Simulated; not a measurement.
## How the elastic constant C66 of wurtzite CdSe moves with the method

No measured C66 is used here.

| level (code) | value (GPa) | cell (Å³/atom) |
|---|---|---|
| LDA | 16.6 | 28.19 |
| PBE | 12.0 | 28.19 |
| PBEsol | ? | 28.13 |
| r²SCAN | 14.1 | 28.87 |
| B3LYP (VWN-RPA form) | 16.1 | 30.37 |

Task: What belongs in the gaps?

Result: 
- PBEsol, value (GPa): 14.3

Values are at the level's own relaxed cell; LDA at the measured cell; PBE at the measured cell. There LDA is under tension (2.1 GPa) and PBE under compression (2.7 GPa), so the difference between these two rows holds the effect of strain as well as that of the functional. Cutoffs and k meshes differ between the levels. The program's density-functional and Hartree–Fock values are scalar-relativistic unless marked +SOC, with PAW data made under PBE.
